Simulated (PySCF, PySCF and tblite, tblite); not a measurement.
# C₄H₇N: a scan of pyramidal angle

Aim: follow energy and NMR parameters of C₄H₇N (`CN1C=CC1`) along pyramidal angle.

Programs: PySCF 2.14.0 with density-fitted response routines of our own, and tblite 0.8.0. All values are computed, except where a source is named. Atoms count from 0 throughout.

## (1) The starting structure

12 atoms, charge 0, multiplicity 1; geometry from: force field or distance geometry start.

Bonds of the start (Å): C0–H5 1.10, C0–H6 1.10, C0–H7 1.10, C0–N1 1.44, C2–C3 1.33, C2–H8 1.09, C3–C4 1.51, C3–H9 1.08, C4–H10 1.09, C4–H11 1.10, N1–C2 1.32, N1–C4 1.45.

## (2) GFN2-xTB relaxation, start minimum

What the job is given:

```
{"job": {"xc": "GFN2-xTB", "basis": "xTB", "kind": "relax"}, "charge": 0, "multiplicity": 1}
C      0.089300     0.394000     0.877200
N      1.389900    -0.035100     0.444000
C      2.441800     0.762900     0.414700
C      3.293500    -0.124700     0.930800
C      2.116200    -1.029500     1.217500
H     -0.619100    -0.449900     0.872300
H      0.104300     0.823800     1.884700
H     -0.304700     1.159600     0.195800
H      2.586000     1.785000     0.056100
H      4.340100    -0.160200     1.189400
H      1.790000    -1.119000     2.250800
H      2.104500    -2.011400     0.726400
```

Launch:

```sh
$ OMP_NUM_THREADS=1 python ens_run.py task.json out
```

The driver reads the study from task.json and runs its stages one after another.

Standard output:

```text
step      E/eV     max force
  0    -407.63188    4.419
  1    -407.78374    2.270
  2    -407.84689    0.959
  3    -407.86191    0.444
  4    -407.87122    0.298
  5    -407.88131    0.147
  6    -407.88296    0.129
  7    -407.88656    0.131
  8    -407.88788    0.120
  9    -407.88928    0.091
 10    -407.89033    0.078
 11    -407.89128    0.076
 12    -407.89179    0.053
 13    -407.89209    0.041
 14    -407.89232    0.041
 15    -407.89255    0.050
 16    -407.89276    0.039
 17    -407.89294    0.039
 18    -407.89309    0.028
 19    -407.89319    0.025
 20    -407.89326    0.024
 21    -407.89332    0.020
 22    -407.89336    0.018
 23    -407.89340    0.019
 24    -407.89343    0.019
 25    -407.89346    0.023
 26    -407.89351    0.021
 27    -407.89355    0.028
 28    -407.89360    0.024
 29    -407.89363    0.019
 30    -407.89366    0.019
 31    -407.89369    0.017
 32    -407.89373    0.024
 33    -407.89378    0.021
 34    -407.89382    0.021
 35    -407.89387    0.021
 36    -407.89391    0.020
 37    -407.89396    0.019
 38    -407.89401    0.017
 39    -407.89404    0.015
 40    -407.89406    0.011
 41    -407.89408    0.009
 42    -407.89408    0.008
 43    -407.89409    0.007
 44    -407.89411    0.011
 45    -407.89412    0.012
 46    -407.89414    0.010
 47    -407.89415    0.010
 48    -407.89416    0.010
 49    -407.89418    0.012
 50    -407.89420    0.010
 51    -407.89421    0.007
 52    -407.89421    0.005
 53    -407.89421    0.006
 54    -407.89422    0.006
 55    -407.89422    0.004
 56    -407.89422    0.003
 57    -407.89422    0.004
 58    -407.89423    0.005
 59    -407.89423    0.006
 60    -407.89423    0.007
 61    -407.89424    0.006
 62    -407.89424    0.004
 63    -407.89424    0.003
 64    -407.89425    0.003
```

Relaxing gained 0.262 eV and moved the atoms by 0.06 Å on average (rms).

## (3) Relaxed scan, pyramidal angle

What the job is given:

```
{"job": {"xc": "GFN2-xTB", "basis": "xTB", "coordinate": [["t", [4, 0, 2, 1], 0.3333333333333333], ["t", [0, 2, 4, 1], 0.3333333333333333], ["t", [2, 4, 0, 1], 0.3333333333333333]], "kind": "drive"}, "charge": 0, "multiplicity": 1}
C      0.054339     0.408746     0.888641
N      1.343830    -0.045760     0.442765
C      2.483288     0.774279     0.408674
C      3.301116    -0.099145     1.010364
C      2.133228    -1.029331     1.215568
H     -0.654925    -0.416672     0.818608
H      0.060616     0.781080     1.923406
H     -0.277397     1.213646     0.233141
H      2.553461     1.748744    -0.037925
H      4.352791    -0.196504     1.174901
H      1.798814    -1.137366     2.247655
H      2.182691    -2.006110     0.733919
```

Standard output:

```text
point  coordinate     E/eV
  0     33.400     -407.89420
  1     41.000     -407.83695
```

## (4) Relaxed scan, pyramidal angle

job is that of step 3.

Standard output:

```text
point  coordinate     E/eV
  0     24.200     -407.85775
  1     12.400     -407.78446
  2      0.000     -407.75010
  3    -12.400     -407.78497
  4    -24.200     -407.85733
  5    -33.400     -407.89415
  6    -41.000     -407.83684
```

The highest point is number 2, 2.5 kcal/mol above the first.

## (5) Shieldings, coordinate held at -41: BP86/pcSseg-1

What the job is given:

```
{"job": {"kind": "nmr", "xc": "BP86", "basis": "pcSseg-1", "every": 1, "pop": false}, "charge": 0, "multiplicity": 1}
C      0.106356     0.371139     0.800008
N      1.428350     0.472242     1.387397
C      2.472736     0.807247     0.479404
C      3.205703    -0.288945     0.675220
C      2.136514    -0.830670     1.578317
H      0.079142    -0.294789    -0.071707
H     -0.590418    -0.001113     1.551747
H     -0.214982     1.365377     0.489738
H      2.551410     1.721771    -0.078968
H      4.181600    -0.633073     0.402750
H      2.412834    -1.007988     2.618152
H      1.579505    -1.683594     1.192442
```

Standard output:

```text
coarse grid: 9752 points
cycle   1  E = -211.1895331379  dE =  5.516e-01  |g| = 4.465e-01  |ddm| = 3.041e+00
cycle   2  E = -211.1341395961  dE =  5.539e-02  |g| = 6.429e-01  |ddm| = 1.132e+00
cycle   3  E = -211.2435214150  dE = -1.094e-01  |g| = 1.018e-01  |ddm| = 7.261e-01
cycle   4  E = -211.2452486040  dE = -1.727e-03  |g| = 5.891e-02  |ddm| = 1.300e-01
cycle   5  E = -211.2461107293  dE = -8.621e-04  |g| = 1.603e-02  |ddm| = 6.062e-02
cycle   6  E = -211.2461604428  dE = -4.971e-05  |g| = 6.506e-03  |ddm| = 1.644e-02
cycle   7  E = -211.2461689262  dE = -8.483e-06  |g| = 1.237e-03  |ddm| = 5.955e-03
final grid: 93432 points
cycle   8  E = -211.2859449774  dE = -3.381e-05  |g| = 6.232e-03  |ddm| = 3.332e-02
cycle   9  E = -211.2859309649  dE =  1.401e-05  |g| = 9.750e-03  |ddm| = 1.351e-02
cycle  10  E = -211.2859545677  dE = -2.360e-05  |g| = 1.019e-03  |ddm| = 8.128e-03
cycle  11  E = -211.2859547961  dE = -2.284e-07  |g| = 2.190e-04  |ddm| = 9.446e-04
cycle  12  E = -211.2859547903  dE =  5.884e-09  |g| = 1.264e-04  |ddm| = 2.643e-04
cycle  13  E = -211.2859547941  dE = -3.883e-09  |g| = 3.472e-05  |ddm| = 1.334e-04
cycle  14  E = -211.2859547944  dE = -2.523e-10  |g| = 1.221e-05  |ddm| = 3.545e-05
converged SCF energy = -211.2859547944

GIAO shielding tensors (ppm)
atom      isotropic    diamagn.    paramagn.     s11        s22        s33       span
  0 C      135.720     249.466    -113.746    103.492    125.888    177.780     74.288
  1 N      157.812     315.590    -157.778    112.789    165.772    194.875     82.086
  2 C       24.608     255.237    -230.629    -52.971     20.046    106.750    159.721
  3 C       68.074     258.507    -190.433    -23.551     69.681    158.092    181.643
  4 C      113.263     250.157    -136.894     86.232    103.566    149.990     63.758
  5 H       29.718      32.681      -2.964     26.832     27.811     34.509      7.677
  6 H       28.937      31.145      -2.208     25.450     26.591     34.771      9.321
  7 H       28.851      31.581      -2.730     25.327     26.882     34.343      9.017
  8 H       25.295      32.089      -6.794     24.261     24.637     26.987      2.726
  9 H       26.183      31.401      -5.218     24.287     25.458     28.805      4.518
 10 H       27.312      27.360      -0.048     24.469     25.952     31.514      7.045
 11 H       28.519      31.006      -2.487     26.543     27.611     31.404      4.861
```

Wall time 8.3 s (1 thread of Intel Xeon 6975P-C, shared host); peak memory 0.51 GiB.

This run: HOMO -5.00 eV, LUMO -0.48 eV; dipole 0.95 D.

## (6) Shieldings, coordinate held at 0: BP86/pcSseg-1

What the job is given:

```
{"job": {"kind": "nmr", "xc": "BP86", "basis": "pcSseg-1", "every": 1, "pop": false}, "charge": 0, "multiplicity": 1}
C     -0.014260     0.413909     0.848509
N      1.379216     0.141278     0.864452
C      2.523936     0.766227     0.420894
C      3.367928    -0.188909     0.855254
C      2.177834    -0.963120     1.383670
H     -0.570837    -0.367532     0.314588
H     -0.423093     0.488745     1.865140
H     -0.179740     1.363120     0.339360
H      2.585260     1.708395    -0.092210
H      4.418253    -0.368474     0.854244
H      2.118691    -1.074216     2.467167
H      1.971061    -1.918264     0.899097
```

Standard output:

```text
coarse grid: 9752 points
cycle   1  E = -211.1731004075  dE =  6.315e-01  |g| = 4.851e-01  |ddm| = 3.042e+00
cycle   2  E = -211.0622894641  dE =  1.108e-01  |g| = 7.890e-01  |ddm| = 1.312e+00
cycle   3  E = -211.2273576269  dE = -1.651e-01  |g| = 2.105e-01  |ddm| = 9.759e-01
cycle   4  E = -211.2389587340  dE = -1.160e-02  |g| = 4.861e-02  |ddm| = 2.344e-01
cycle   5  E = -211.2393658360  dE = -4.071e-04  |g| = 2.577e-02  |ddm| = 6.033e-02
cycle   6  E = -211.2394955469  dE = -1.297e-04  |g| = 5.465e-03  |ddm| = 1.969e-02
cycle   7  E = -211.2395016108  dE = -6.064e-06  |g| = 1.847e-03  |ddm| = 5.523e-03
final grid: 93432 points
cycle   8  E = -211.2786110385  dE = -3.459e-05  |g| = 5.751e-03  |ddm| = 3.072e-02
cycle   9  E = -211.2785987423  dE =  1.230e-05  |g| = 8.917e-03  |ddm| = 1.364e-02
cycle  10  E = -211.2786194104  dE = -2.067e-05  |g| = 6.884e-04  |ddm| = 8.225e-03
cycle  11  E = -211.2786194720  dE = -6.153e-08  |g| = 3.527e-04  |ddm| = 8.785e-04
cycle  12  E = -211.2786195206  dE = -4.861e-08  |g| = 1.703e-04  |ddm| = 4.315e-04
cycle  13  E = -211.2786195015  dE =  1.902e-08  |g| = 2.975e-05  |ddm| = 1.605e-04
cycle  14  E = -211.2786195279  dE = -2.637e-08  |g| = 1.165e-05  |ddm| = 3.154e-05
cycle  15  E = -211.2786195279  dE = -3.217e-11  |g| = 9.419e-07  |ddm| = 9.374e-06
converged SCF energy = -211.2786195279

GIAO shielding tensors (ppm)
atom      isotropic    diamagn.    paramagn.     s11        s22        s33       span
  0 C      145.101     247.012    -101.911    119.514    132.371    183.418     63.904
  1 N      169.597     316.244    -146.647    114.862    174.746    219.182    104.319
  2 C       38.033     247.550    -209.518    -35.425     46.937    102.585    138.010
  3 C       87.069     266.220    -179.151      8.861     93.146    159.199    150.337
  4 C      121.148     245.164    -124.015    104.644    109.390    149.411     44.766
  5 H       28.268      31.549      -3.280     23.426     26.667     34.713     11.287
  6 H       28.255      29.478      -1.223     23.400     26.629     34.736     11.336
  7 H       28.605      30.906      -2.301     25.579     26.562     33.675      8.096
  8 H       25.507      30.416      -4.909     24.402     24.476     27.643      3.241
  9 H       26.673      33.016      -6.342     24.835     26.784     28.400      3.566
 10 H       27.603      27.757      -0.155     25.130     26.326     31.353      6.223
 11 H       27.607      29.548      -1.941     25.133     26.323     31.364      6.232
```

Wall time 8.5 s (1 thread of Intel Xeon 6975P-C, shared host); peak memory 0.53 GiB.

Key values: HOMO -3.98 eV, LUMO 0.07 eV; dipole 1.38 D.

## (7) Shieldings, coordinate held at 41: BP86/pcSseg-1

What the job is given:

```
{"job": {"kind": "nmr", "xc": "BP86", "basis": "pcSseg-1", "every": 1, "pop": false}, "charge": 0, "multiplicity": 1}
C      0.113218     0.411790     0.898935
N      1.326432    -0.111750     0.301747
C      2.456061     0.753013     0.362934
C      3.244177    -0.070290     1.054643
C      2.107663    -1.043869     1.171472
H     -0.646218    -0.370603     0.907506
H      0.266193     0.771149     1.924211
H     -0.247213     1.239528     0.288334
H      2.535388     1.718716    -0.101470
H      4.274168    -0.104695     1.343820
H      1.685356    -1.158117     2.169315
H      2.248322    -2.023833     0.713769
```

Standard output:

```text
coarse grid: 9752 points
cycle   1  E = -211.1893030411  dE =  5.501e-01  |g| = 4.464e-01  |ddm| = 3.041e+00
cycle   2  E = -211.1339750215  dE =  5.533e-02  |g| = 6.428e-01  |ddm| = 1.132e+00
cycle   3  E = -211.2433067925  dE = -1.093e-01  |g| = 1.016e-01  |ddm| = 7.255e-01
cycle   4  E = -211.2450192871  dE = -1.712e-03  |g| = 5.876e-02  |ddm| = 1.296e-01
cycle   5  E = -211.2458772674  dE = -8.580e-04  |g| = 1.604e-02  |ddm| = 6.053e-02
cycle   6  E = -211.2459271348  dE = -4.987e-05  |g| = 6.515e-03  |ddm| = 1.644e-02
cycle   7  E = -211.2459356516  dE = -8.517e-06  |g| = 1.238e-03  |ddm| = 5.963e-03
final grid: 93432 points
cycle   8  E = -211.2859563335  dE = -3.424e-05  |g| = 5.862e-03  |ddm| = 3.047e-02
cycle   9  E = -211.2859442181  dE =  1.212e-05  |g| = 9.102e-03  |ddm| = 1.281e-02
cycle  10  E = -211.2859647175  dE = -2.050e-05  |g| = 8.536e-04  |ddm| = 7.683e-03
cycle  11  E = -211.2859649553  dE = -2.378e-07  |g| = 2.212e-04  |ddm| = 8.171e-04
cycle  12  E = -211.2859649646  dE = -9.317e-09  |g| = 8.681e-05  |ddm| = 2.217e-04
cycle  13  E = -211.2859649661  dE = -1.512e-09  |g| = 4.196e-05  |ddm| = 1.051e-04
cycle  14  E = -211.2859649665  dE = -4.108e-10  |g| = 1.257e-05  |ddm| = 4.299e-05
converged SCF energy = -211.2859649665

GIAO shielding tensors (ppm)
atom      isotropic    diamagn.    paramagn.     s11        s22        s33       span
  0 C      135.757     247.861    -112.104    103.578    125.903    177.789     74.210
  1 N      157.839     308.320    -150.481    112.795    165.845    194.878     82.084
  2 C       24.596     250.995    -226.399    -52.995     19.990    106.792    159.787
  3 C       68.013     262.845    -194.832    -23.626     69.637    158.028    181.654
  4 C      113.260     247.990    -134.730     86.317    103.535    149.929     63.611
  5 H       28.943      31.571      -2.628     25.465     26.593     34.771      9.306
  6 H       29.721      30.409      -0.688     26.845     27.804     34.513      7.669
  7 H       28.849      31.345      -2.496     25.314     26.884     34.349      9.036
  8 H       25.291      30.818      -5.527     24.256     24.630     26.987      2.732
  9 H       26.174      32.388      -6.214     24.283     25.452     28.786      4.503
 10 H       28.514      29.730      -1.216     26.544     27.606     31.391      4.847
 11 H       27.308      28.897      -1.588     24.461     25.948     31.515      7.054
```

It took 8.1 s on 1 thread of Intel Xeon 6975P-C, shared host; peak memory 0.47 GiB.

In short: HOMO -5.00 eV, LUMO -0.48 eV; dipole 0.95 D.

## (8) Shieldings, coordinate held at -24.2: BP86/pcSseg-1

What the job is given:

```
{"job": {"kind": "nmr", "xc": "BP86", "basis": "pcSseg-1", "every": 1, "pop": false}, "charge": 0, "multiplicity": 1}
C      0.015743     0.401794     0.824862
N      1.410060     0.308792     1.124177
C      2.510495     0.764777     0.407878
C      3.319930    -0.251625     0.750101
C      2.168866    -0.893043     1.490793
H     -0.304159    -0.281676     0.022599
H     -0.560552     0.171937     1.723025
H     -0.207993     1.422752     0.516607
H      2.575020     1.673304    -0.161850
H      4.360627    -0.478849     0.678294
H      2.278721    -1.019491     2.567986
H      1.780119    -1.808894     1.043487
```

Standard output:

```text
coarse grid: 9752 points
cycle   1  E = -211.1827052785  dE =  6.013e-01  |g| = 4.680e-01  |ddm| = 3.041e+00
cycle   2  E = -211.0986101827  dE =  8.410e-02  |g| = 7.242e-01  |ddm| = 1.270e+00
cycle   3  E = -211.2369494731  dE = -1.383e-01  |g| = 1.669e-01  |ddm| = 8.965e-01
cycle   4  E = -211.2438415088  dE = -6.892e-03  |g| = 5.724e-02  |ddm| = 2.013e-01
cycle   5  E = -211.2445459368  dE = -7.044e-04  |g| = 2.195e-02  |ddm| = 6.573e-02
cycle   6  E = -211.2446387834  dE = -9.285e-05  |g| = 5.687e-03  |ddm| = 1.773e-02
cycle   7  E = -211.2446445390  dE = -5.756e-06  |g| = 1.651e-03  |ddm| = 5.698e-03
final grid: 93432 points
cycle   8  E = -211.2841122442  dE = -3.394e-05  |g| = 5.756e-03  |ddm| = 2.818e-02
cycle   9  E = -211.2841004465  dE =  1.180e-05  |g| = 8.852e-03  |ddm| = 1.393e-02
cycle  10  E = -211.2841205545  dE = -2.011e-05  |g| = 9.085e-04  |ddm| = 8.421e-03
cycle  11  E = -211.2841208247  dE = -2.702e-07  |g| = 3.468e-04  |ddm| = 1.058e-03
cycle  12  E = -211.2841207958  dE =  2.888e-08  |g| = 1.841e-04  |ddm| = 4.466e-04
cycle  13  E = -211.2841208045  dE = -8.662e-09  |g| = 2.950e-05  |ddm| = 1.686e-04
cycle  14  E = -211.2841208047  dE = -1.750e-10  |g| = 1.148e-05  |ddm| = 3.051e-05
converged SCF energy = -211.2841208047

GIAO shielding tensors (ppm)
atom      isotropic    diamagn.    paramagn.     s11        s22        s33       span
  0 C      143.055     248.505    -105.450    117.898    129.366    181.902     64.003
  1 N      163.401     314.493    -151.092    106.985    177.813    205.404     98.418
  2 C       34.226     251.522    -217.295    -40.366     36.688    106.357    146.723
  3 C       80.004     262.921    -182.917     -1.821     82.770    159.064    160.885
  4 C      118.813     247.423    -128.610     99.427    107.487    149.526     50.100
  5 H       28.732      32.139      -3.407     24.638     26.613     34.945     10.307
  6 H       28.747      30.415      -1.668     24.655     26.996     34.590      9.934
  7 H       28.693      31.029      -2.336     25.126     26.871     34.082      8.956
  8 H       25.409      31.343      -5.934     24.283     24.569     27.376      3.093
  9 H       26.608      32.022      -5.414     24.682     26.332     28.810      4.128
 10 H       27.535      27.448       0.088     24.476     26.171     31.959      7.483
 11 H       27.923      30.374      -2.451     26.143     26.832     30.795      4.653
```

It took 8.1 s on 1 thread of Intel Xeon 6975P-C, shared host; peak memory 0.53 GiB.

This run: HOMO -4.32 eV, LUMO -0.17 eV; dipole 1.08 D.

## (9) Shieldings, coordinate held at 24.2: BP86/pcSseg-1

What the job is given:

```
{"job": {"kind": "nmr", "xc": "BP86", "basis": "pcSseg-1", "every": 1, "pop": false}, "charge": 0, "multiplicity": 1}
C      0.019085     0.417194     0.874798
N      1.360282     0.018229     0.583773
C      2.509571     0.787579     0.447431
C      3.341981    -0.125824     0.974774
C      2.154727    -1.017601     1.255443
H     -0.642625    -0.440193     0.743158
H     -0.111694     0.803536     1.897756
H     -0.272781     1.198973     0.173538
H      2.577243     1.765550     0.008671
H      4.397293    -0.269905     1.044613
H      1.902735    -1.146242     2.308538
H      2.126769    -1.979708     0.743544
```

Standard output:

```text
coarse grid: 9752 points
cycle   1  E = -211.1827614917  dE =  6.012e-01  |g| = 4.677e-01  |ddm| = 3.041e+00
cycle   2  E = -211.0990091921  dE =  8.375e-02  |g| = 7.233e-01  |ddm| = 1.272e+00
cycle   3  E = -211.2370024530  dE = -1.380e-01  |g| = 1.662e-01  |ddm| = 8.974e-01
cycle   4  E = -211.2438269986  dE = -6.825e-03  |g| = 5.736e-02  |ddm| = 2.007e-01
cycle   5  E = -211.2445375824  dE = -7.106e-04  |g| = 2.184e-02  |ddm| = 6.562e-02
cycle   6  E = -211.2446285557  dE = -9.097e-05  |g| = 5.690e-03  |ddm| = 1.764e-02
cycle   7  E = -211.2446350612  dE = -6.505e-06  |g| = 1.654e-03  |ddm| = 5.682e-03
final grid: 93432 points
cycle   8  E = -211.2841977828  dE = -3.516e-05  |g| = 5.684e-03  |ddm| = 3.107e-02
cycle   9  E = -211.2841856794  dE =  1.210e-05  |g| = 8.856e-03  |ddm| = 1.332e-02
cycle  10  E = -211.2842054608  dE = -1.978e-05  |g| = 9.918e-04  |ddm| = 8.089e-03
cycle  11  E = -211.2842057409  dE = -2.802e-07  |g| = 3.338e-04  |ddm| = 1.119e-03
cycle  12  E = -211.2842057245  dE =  1.646e-08  |g| = 1.895e-04  |ddm| = 4.358e-04
cycle  13  E = -211.2842057337  dE = -9.231e-09  |g| = 2.992e-05  |ddm| = 1.746e-04
cycle  14  E = -211.2842057339  dE = -1.867e-10  |g| = 1.127e-05  |ddm| = 3.143e-05
converged SCF energy = -211.2842057339

GIAO shielding tensors (ppm)
atom      isotropic    diamagn.    paramagn.     s11        s22        s33       span
  0 C      143.202     246.719    -103.517    118.453    129.202    181.950     63.497
  1 N      163.553     313.454    -149.900    106.691    177.217    206.753    100.062
  2 C       34.361     247.881    -213.520    -40.141     35.661    107.562    147.703
  3 C       80.077     266.550    -186.472     -1.676     82.643    159.264    160.940
  4 C      118.931     245.847    -126.915     98.893    108.418    149.483     50.590
  5 H       28.834      31.375      -2.541     24.897     27.050     34.556      9.658
  6 H       28.749      29.482      -0.733     24.730     26.534     34.982     10.252
  7 H       28.636      31.055      -2.419     24.858     26.889     34.160      9.302
  8 H       25.396      30.316      -4.920     24.266     24.558     27.365      3.100
  9 H       26.621      33.113      -6.492     24.691     26.347     28.825      4.134
 10 H       27.911      28.691      -0.780     26.105     26.829     30.798      4.693
 11 H       27.537      29.222      -1.685     24.451     26.194     31.965      7.515
```

Wall time 8 s (1 thread of Intel Xeon 6975P-C, shared host); peak memory 0.53 GiB.

In short: HOMO -4.32 eV, LUMO -0.18 eV; dipole 1.07 D.

[end of part 1 of 4]
